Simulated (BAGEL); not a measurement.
**F2 (fluorine) at HF/3-21G (density fitting with qzvpp-jkfit)**

Aim: the vertical singlet–triplet gap of F2 (fluorine) at HF/3-21G (density fitting with qzvpp-jkfit), from 2 runs. 

Program for the calculation: BAGEL 1.2.2.

9 further runs of the same task are left out: 9 set aside as unsound or not needed.

### Step 1. The system as given

F2: 2 atoms, total charge 0, spin state singlet. SMILES: `FF`. The coordinates come from a PBE0-D4/def2-TZVP relaxation.

Bond lengths: F1–F2 1.376 Å.

### Step 2. The energy at HF/3-21G (density fitting with qzvpp-jkfit)

File hf.json:

```json
{ "bagel" : [

{
  "title" : "molecule",
  "basis" : "3-21g",
  "df_basis" : "qzvpp-jkfit",
  "angstrom" : true,
  "geometry" : [
    { "atom" : "F", "xyz" : [   -0.583900,    0.212400,   -0.295000 ] },
    { "atom" : "F", "xyz" : [    0.583900,   -0.212400,    0.295000 ] }
  ]
},
{
  "title" : "hf"
},
{
  "title" : "print",
  "file" : "orbitals.molden",
  "orbitals" : true
}

]}
```

Launch:

```
$ BAGEL_NUM_THREADS=1 BAGEL hf.json > hf.out
```

The log of the run:

```text
* using 1 threads per process

  ===============================================================
  ===============================================================

  *** Geometry ***

  { "atom" : "F", "xyz" : [     -1.103411,      0.401378,     -0.557469 ] },
  { "atom" : "F", "xyz" : [      1.103411,     -0.401378,      0.557469 ] },

  Number of auxiliary basis functions:      154

  Since a DF basis is specified, we compute 2- and 3-index integrals:
    o Being stored without compression. Storage requirement is 0.000 GB

  Number of basis functions:       18
  Number of electrons      :       18

    * METHOD: MOLECULE                             0.02

  *** RHF ***

  === Nuclear Repulsion ===
    31.1594507482

      * DIIS with orbital gradients will be used.

  === RHF iteration (3-21g) ===
      0       -197.63068035          0.02104008           0.00
      1       -197.64258223          0.00431662           0.00
      2       -197.64320099          0.00121901           0.00
      3       -197.64324660          0.00013876           0.00
      4       -197.64324720          0.00001096           0.00
      5       -197.64324721          0.00000061           0.00
      6       -197.64324721          0.00000008           0.00
      7       -197.64324721          0.00000000           0.00
    * SCF iteration converged.

    * Permanent dipole moment:
           (    0.000000,    -0.000000,     0.000000) a.u.

    * METHOD: HF                                   0.02

    * METHOD: PRINT                                0.00

  ===============================================================
```

Wall time 0.16 s (1 thread of Arm Neoverse V2, shared host).

### Step 3. The triplet

File job.json:

```json
{ "bagel" : [

{
  "title" : "molecule",
  "basis" : "3-21g",
  "df_basis" : "qzvpp-jkfit",
  "angstrom" : "true",
  "geometry" : [
    { "atom" : "F", "xyz" : [      -0.583900,       0.212400,      -0.295000 ] },
    { "atom" : "F", "xyz" : [       0.583900,      -0.212400,       0.295000 ] }
  ]
},

{ "title" : "uhf", "nopen" : 2 },

{ "title" : "print", "file" : "orbitals.molden", "orbitals" : "true" }

]}
```

Launch:

```
$ BAGEL_NUM_THREADS=1 BAGEL job.json > job.out
```

The log of the run:

```text
* using 1 threads per process

  ===============================================================
  ===============================================================

  *** Geometry ***

  { "atom" : "F", "xyz" : [     -1.103411,      0.401378,     -0.557469 ] },
  { "atom" : "F", "xyz" : [      1.103411,     -0.401378,      0.557469 ] },

  Number of auxiliary basis functions:      154

  Since a DF basis is specified, we compute 2- and 3-index integrals:
    o Being stored without compression. Storage requirement is 0.000 GB

  Number of basis functions:       18
  Number of electrons      :       18

    * METHOD: MOLECULE                             0.02

  *** Open-shell HF ***

  === Nuclear Repulsion ===
    31.1594507482

      * DIIS with orbital gradients will be used.

  === UHF iteration (3-21g) ===
      0       -197.48908140          0.03323662           0.00
      1       -197.51016622          0.00855515           0.00
      2       -197.51227494          0.00302016           0.00
      3       -197.51250271          0.00057969           0.00
      4       -197.51256943          0.00011558           0.00
      5       -197.51257131          0.00000342           0.00
      6       -197.51257131          0.00000075           0.00
      7       -197.51257131          0.00000020           0.00
      8       -197.51257131          0.00000001           0.00
    * SCF iteration converged.

    * S^2 (UHF) is 2.0133

    * Permanent dipole moment:
           (    0.000000,    -0.000000,     0.000000) a.u.

    * METHOD: UHF                                  0.03

    * METHOD: PRINT                                0.00

  ===============================================================
```

Wall time 0.18 s (1 thread of Arm Neoverse V2, shared host).

### Step 4. What came out

Level: HF/3-21G (density fitting with qzvpp-jkfit).

| quantity | value |
| --- | --- |
| singlet: total energy | -197.64325 Eh |
| singlet: dipole moment | 0.00 D |
| singlet: HOMO energy | -17.27 eV |
| singlet: LUMO energy | 4.33 eV |
| singlet: HOMO–LUMO gap | 21.60 eV |
| triplet: total energy | -197.51257 Eh |
| triplet: dipole moment | 0.00 D |
| triplet: ⟨S²⟩ | 2.013 |
| vertical energy of the triplet above the singlet | 3.556 eV |

**Reading.** At this shape the triplet lies 3.56 eV (343 kJ/mol) above the singlet.
